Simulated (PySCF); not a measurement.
# r2SCAN/def2-SVPD run of C2H3N (SMILES [C-]#[N+]C)

Aim: the vertical ionisation energy of C2H3N at r2SCAN/def2-SVPD, from 2 runs. Input form: a Python script.

Program for the calculation: PySCF 2.14.0.

2 further runs of the same task are left out: 1 that didn't finish, 1 set aside as unsound or not needed.

### 1 The molecule

C2H3N has 6 atoms, charge 0, and is taken as a singlet. SMILES: `[C-]#[N+]C`. Geometry: relaxed at GFN2-xTB.

Bond lengths: C1–N2 1.161 Å, N2–C3 1.396 Å, C3–H4 1.091 Å, C3–H5 1.091 Å, C3–H6 1.091 Å. Angles: C1–N2–C3 179.8°, N2–C3–H4 109.4°, N2–C3–H5 109.5°, N2–C3–H6 109.4°, H4–C3–H5 109.5°, H4–C3–H6 109.5°, H5–C3–H6 109.5°.

### 2 The energy at r2SCAN/def2-SVPD

Input file run.py:

```python
# isocyanomethane
from pyscf import gto, dft

mol = gto.M(
    atom='''
C      1.502597    -3.232131     1.658820
N      0.659703    -1.429521     0.732666
C     -0.344478     0.741699    -0.380553
H     -2.136033     0.279963    -1.292251
H      0.977442     1.465917    -1.788267
H     -0.659250     2.174073     1.069585
''',
    unit='bohr',
    basis='def2-svpd',
    max_memory=1860,
    verbose=3,
)

mf = dft.RKS(mol, xc='r2scan')
mf.conv_tol = 1e-10
mf.grids.level = 5
mf.kernel()
if not mf.converged:
    mf = mf.newton().run(mf.mo_coeff, mf.mo_occ)

etot = mf.e_tot
print('Final energy', etot)
```

Run with:

```console
$ OMP_NUM_THREADS=1 python run.py
```

Standard output:

```text
converged SCF energy = -132.536648867686
Final energy -132.53664886768638
```

Run time: 23 s. Hardware: 1 thread of Arm Neoverse V1, shared host; peak memory 0.44 GiB.

### 3 The doublet cation at the same level

Input file job.py:

```python
from pyscf import gto, dft

system = gto.M(
    atom='''
C        0.795140      -1.710370       0.877810
N        0.349100      -0.756470       0.387710
C       -0.182290       0.392490      -0.201380
H       -1.130340       0.148150      -0.683830
H        0.517240       0.775730      -0.946310
H       -0.348860       1.150470       0.566000
''',
    spin=1,
    basis='def2-svpd',
    charge=1,
    max_memory=1860,
    verbose=3,
)

myscf = dft.UKS(system)
myscf.xc = 'r2scan'
myscf.grids.level = 5
myscf.conv_tol = 1e-10
myscf.kernel()
if not myscf.converged:
    myscf = myscf.newton().run(myscf.mo_coeff, myscf.mo_occ)

e_tot = myscf.e_tot
print(f'total energy: {e_tot:.8f} hartree')
```

Run with:

```console
$ OMP_NUM_THREADS=1 python job.py
```

Standard output:

```text
WARN: HOMO -0.580397627559566 >= LUMO -0.580370632507284

converged SCF energy = -132.132690916037  <S^2> = 0.81645067  2S+1 = 2.065382
total energy: -132.13269092 hartree
```

It took 58 s on 1 thread of Arm Neoverse V1, shared host; peak memory 0.48 GiB.

### 4 Outcome

At r2SCAN/def2-SVPD:

| quantity | value |
| --- | --- |
| singlet C2H3N: total energy | -132.53665 Eh |
| singlet C2H3N: dipole moment | 3.99 D |
| singlet C2H3N: HOMO energy | -7.37 eV |
| singlet C2H3N: LUMO energy | -0.05 eV |
| singlet C2H3N: HOMO–LUMO gap | 7.32 eV |
| doublet cation: total energy | -132.13269 Eh |
| doublet cation: HOMO energy (highest over α and β) | -15.98 eV |
| doublet cation: LUMO energy (lowest over α and β) | -13.71 eV |
| doublet cation: ⟨S²⟩ | 0.816 |
| vertical ionisation energy (to the doublet cation) | 10.992 eV |

The vertical ionisation energy comes to 10.99 eV (1061 kJ/mol). −ε(HOMO) before ionisation, 7.37 eV, is 3.62 eV below this ionisation energy. Mulliken charges (singlet C2H3N) run from -0.50 on C1 to +0.65 on C3; in a basis this large or diffuse they mean little. Mulliken charges (doublet cation) run from +0.05 on H4 to +0.67 on C3; in a basis this large or diffuse they mean little.
